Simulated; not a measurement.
hcp Co, treated with PBE (PAW).

A relaxed, unreconstructed slab of the (11-20) face has 20 atoms, two equal faces of 17.434 Å² each and an energy of -102517.6644 eV. A bulk cell of 4 atoms with the same orientation and in-plane k mesh has -20504.6175 eV. Energies are extrapolated to zero smearing.

Run with plane-wave cutoff 500 eV, 14×14×1 k mesh (along the axes of the cell as run), Fermi–Dirac smearing 0.1 eV, spin-polarised with parallel moments, scalar-relativistic PAW data made under PBE.

Worked out: γ = (E_slab − N E_bulk per atom)/2A = [-102517.6644 − 20 × (-20504.6175/4)]/(2 × 17.434) = 0.1555 eV/Å². With 16.022 J/m² per eV/Å² this is 2.49 J/m², or 2.71 eV per surface cell and face.

Note: a magnet's gap depends somewhat on the PAW data.
